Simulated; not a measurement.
Geometry optimisation, RKS BLYP-D4/STO-3G.

Input:

```yaml
crystal:
  periodic: [false, false, false]
  atoms:
    - { symbol: "N", position_ang: [0.0205, 0.1384, -2.4946] }
    - { symbol: H, position_ang: [-0.6595, 0.747, -2.9572] }
    - { symbol: H, position_ang: [-0.2851, -0.8356, -2.568] }
    - { symbol: H, position_ang: [0.099, 0.4075, -1.4431] }
    - { symbol: H, position_ang: [0.931, 0.2446, -2.9471] }
    - { symbol: C, position_ang: [-0.5745, -0.4017, 2.0204] }
    - { symbol: C, position_ang: [0.5607, -0.2202, 1.0302] }
    - { symbol: O, position_ang: [0.2532, 0.7638, 0.0291] }
    - { symbol: H, position_ang: [-0.3072, -1.1739, 2.7356] }
    - { symbol: H, position_ang: [-1.4907, -0.6995, 1.5144] }
    - { symbol: H, position_ang: [-0.759, 0.5205, 2.5691] }
    - { symbol: H, position_ang: [0.7552, -1.145, 0.485] }
    - { symbol: H, position_ang: [1.4771, 0.082, 1.5457] }
    - { symbol: H, position_ang: [-0.0207, 1.572, 0.4806] }
total_charge: 1
basis:
  gaussian: { orbitals: STO-3G }
hamiltonian:
  xc: blyp
  dispersion: d4
relax:
  f_tol: 0.02
  max_steps: 40
```

Run as:

```bash
$ dft run input.yaml --threads 1 --pin off --max-ram 2048MiB --backend cpu --events-out ev --progress --plain --runs-dir out
```

**Question.** Where does it end, and by what steps?

**Answer.** It converged. Limits of this set-up: minimal basis. After 10 steps the energy has fallen by 0.988 eV; H10 moved furthest, 0.81 Å.

```csv
step,energy less start (eV),largest force component (eV/Å),accepted
0,0.0000,4.816,yes
1,-0.6712,2.266,yes
2,-0.8335,0.726,yes
3,-0.9250,0.345,yes
4,-0.9468,0.297,yes
5,-0.9653,0.084,yes
6,-0.9739,0.189,yes
7,-0.9819,0.200,yes
8,-0.9866,0.128,yes
9,-0.9877,0.043,yes
10,-0.9881,0.013,yes
```

```xyz
14
Properties=species:S:1:pos:R:3
N -0.230 0.093 -2.126
H -0.974 0.758 -2.495
H -0.686 -0.864 -2.051
H 0.290 0.483 -1.043
H 0.508 0.016 -2.888
C -0.655 -0.450 1.563
C 0.807 -0.165 1.082
O 0.871 0.875 -0.031
H -0.611 -1.209 2.372
H -1.283 -0.851 0.742
H -1.124 0.468 1.974
H 1.293 -1.070 0.645
H 1.443 0.227 1.914
H 0.353 1.689 0.342
```

Whether the end is a true minimum wasn't checked by a vibrational analysis.

Time of the run: 13 s on 1 thread of Intel(R) Xeon(R) 6975P-C (Granite Rapids) (shared host), peak memory 0.13 GiB.
